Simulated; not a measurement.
Saddle point of CH2ClF2 (charge -1), closed shell ([CH₂ClF ([F][CH2][Cl]) + F]⁻ → [CH₂F₂ ([F][CH2][F]) + Cl]⁻; bonds formed: C2–F4; bonds broken: Cl1–C2), PBE0-D4/def2-TZVPD structure:

Cl1  (0.053, -2.159, 0.104)
C2  (-0.021, -0.078, -0.032)
F3  (-0.710, 0.090, -1.148)
F4  (0.197, 1.970, 0.301)
H5  (1.038, 0.084, -0.106)
H6  (-0.557, 0.093, 0.881)
(Å)

Energies are electronic, without zero-point energy. Barriers and step energies count from the start structure reached by relaxing down the imaginary mode; all methods use the PBE0-D4 structures, on which another method's saddle can fall below an end. Program: an electronic-structure code. Basis: def2-TZVPPD, with def2-QZVPPD for the basis limit. Cores are frozen in the correlated methods. B3LYP uses VWN-RPA correlation. Extrapolation: Hartree–Fock as exp(−7.88 √X), correlation as X^−2.97.

| method | barrier (kJ/mol) | step energy (kJ/mol) |
| --- | --- | --- |
| SPW92 | 22.5 | -97.3 |
| PBE-D4 | 20.2 | -98.3 |
| BLYP-D4 | 14.0 | -100.1 |
| r2SCAN-D4 | ? | -118.2 |
| B97M-V | 16.8 | -129.4 |
| PBE0-D4 | 30.3 | -119.4 |
| B3LYP-D4 | 23.1 | -117.3 |
| r2SCAN0-D4 | 24.9 | -131.6 |
| BHLYP-D4 | ? | -139.9 |
| CAM-B3LYP-D4 | 31.7 | -122.6 |
| wB97X-V | 35.4 | -123.4 |
| wB97M-V | 30.5 | -124.2 |
| B2PLYP | ? | -119.6 |
| PBE-QIDH | 36.2 | -127.7 |
| RPA on PBE | 31.6 | -116.6 |
| HF | 29.4 | -182.4 |
| MP2 | 39.6 | -116.5 |
| CCSD | 38.5 | -132.9 |
| CCSD(T) | 35.1 | -123.4 |

Question: Fill in the withheld barriers. (To be estimated.)

Answer: Computed: B2PLYP 27.6; r2SCAN-D4 14.6; BHLYP-D4 30.1 kJ/mol. Each is the energy of the saddle less that of the start structure, by the same method.

For comparison, the barrier by CCSD(T) at an estimated basis limit (MP2 extrapolated from triple and quadruple zeta, plus CCSD(T) − MP2 in triple zeta) is 34.3 kJ/mol.

T1 diagnostic: at most 0.018.

Labels in which every atom is bracketed show which atoms are joined, not bond orders.

For scale, one of the runs: CCSD(T)/def2-TZVPPD, 202 basis functions, launched by `dft run in.yaml --threads 4 --pin off --events-out ev --progress --plain --max-ram 9574MiB`. Time: 42 s of wall clock on 4 CPU threads of a Oxide Virtual Turin-like; the host was shared. Peak host memory: 2.7 GiB.
